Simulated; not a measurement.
Eight cases of atomisation energy of first-row species (electronic energies, kcal/mol), geometries: B3LYP-D3(BJ)/def2-TZVP. Functionals by the program in def2-TZVPD; columns hold the difference against the high level (AFQMC by cisd_afqmc): A = CCSD(T)/CBS(aug-cc-pVTZ,aug-cc-pVQZ) + [CCSDT(Q) - CCSD(T)]/aug-cc-pVDZ + core + X2C; B = CCSD(T)/CBS(cc-pVQZ,cc-pV5Z) + [CCSDT(Q) - CCSD(T)]/cc-pVDZ + core + X2C; C = CCSD(T)/CBS(cc-pVQZ,cc-pV5Z) + [CCSDT(Q) - CCSD(T)]/cc-pVQZ + [CCSDTQ - CCSDT(Q)]/cc-pVDZ + core + X2C; D = CCSD(T)/CBS(cc-pVQZ,cc-pV5Z) + [CCSDT(Q) - CCSD(T)]/cc-pVQZ + [FCI - CCSDT(Q)]/cc-pVDZ + core + X2C; E = CCSD(T)/CBS(cc-pVQZ,cc-pV5Z) + [CCSDT(Q) - CCSD(T)]/cc-pVTZ + [CCSDTQ - CCSDT(Q)]/cc-pVDZ + core + X2C; F = CCSD(T)/CBS(cc-pVQZ,cc-pV5Z) + [CCSDT(Q) - CCSD(T)]/cc-pVTZ + core + X2C. The cases were drawn at random from those of this class that have a high level and all functionals, leaving out states under which another spin lies or may lie. Left out are anions, K, Ca, elements past Kr, ionisation of Li, Na and Mg, pi-pi* triplets of linear molecules and other triplets made from a closed-shell parent. Runs that doubt their state, and full CI more than 15 mEh from coupled cluster, are set aside; a case stays where another high level and all functionals remain. AFQMC serves as high level only in triple zeta or larger, with a steady walk, a bar under 0.8 kcal/mol and agreement with other high levels or trials where they ran; where none ran, an unstable determinant or (outside 3d species) a high T1 diagnostic also bars it, so strongly correlated cases are thinned. No case was kept or dropped by the size of a functional's miss. Each difference is the functional minus the high level; affinities count positive where energy is released, gaps as the second state minus the first. Radicals and triplets start from unrestricted determinants; spin-orbit coupling is neglected. CBS(X,Y): correlation extrapolated as X^-3, Hartree-Fock from the larger set (Q,5: extrapolated as (X+1)exp(-9√X)). A bracket is a step between two methods taken in the basis named. Functionals run without relativity, which enters their misses. Double hybrids freeze cores in their MP2 part. 'core' is core correlation in cc-pwCVTZ, 'X2C' scalar relativity in cc-pVTZ-DK, both at CCSD(T). Full CI freezes restricted core orbitals, also for open shells; the composite that ends in it estimates full CI at the basis-set limit. For partners of very few electrons the exact lower level stands in for a higher one. The UHF reference of HBN ([B]=N, doublet) is spin-contaminated (<S^2> up to 0.10 over the pure value in the sets run). The UHF reference of C2H3 ([CH]=C, doublet) is spin-contaminated (<S^2> up to 0.19 over the pure value in the sets run). The UHF reference of C3H3 ([CH]=C=C, doublet) is spin-contaminated (<S^2> up to 0.21 over the pure value in the sets run).

| case | level | value | PBE | wB97M-V | B2PLYP |
|---|---|---|---|---|---|
| C2H4N (SMILES C1[N]C1, doublet) | A | 619.2 | 23.8 | 3.1 | -5.9 |
| CH2 (SMILES [CH2], triplet) | D | 190.6 | 3.7 | -0.4 | -1.8 |
| C2H5N (SMILES C1CN1) | B | 720.6 | 18.6 | 2.1 | -9.2 |
| BNH (SMILES [B]=N, doublet) | C | 237.1 | 13.9 | 1.2 | 0.8 |
| H2BO (SMILES [O]B, doublet) | E | 326.1 | 13.6 | 3.3 | -0.4 |
| NF3 (SMILES FN(F)F) | B | 207.3 | 37.3 | 3.2 | -4.4 |
| C2H3 (SMILES [CH]=C, doublet) | F | 445.7 | 11.8 | -0.5 | -4.1 |
| C3H3 (SMILES C(=C)=[CH], doublet) | B | 606.0 | 21.8 | 0.2 | -4.0 |

Over these rows, PBE: mean +18.1, mean absolute 18.1, median absolute 16.3, largest +37.3; wB97M-V: mean +1.5, mean absolute 1.7, median absolute 1.7, largest +3.3; B2PLYP: mean -3.6, mean absolute 3.8, median absolute 4.0, largest -9.2 kcal/mol. PBE lies above in 8 and below in 0 of the eight.
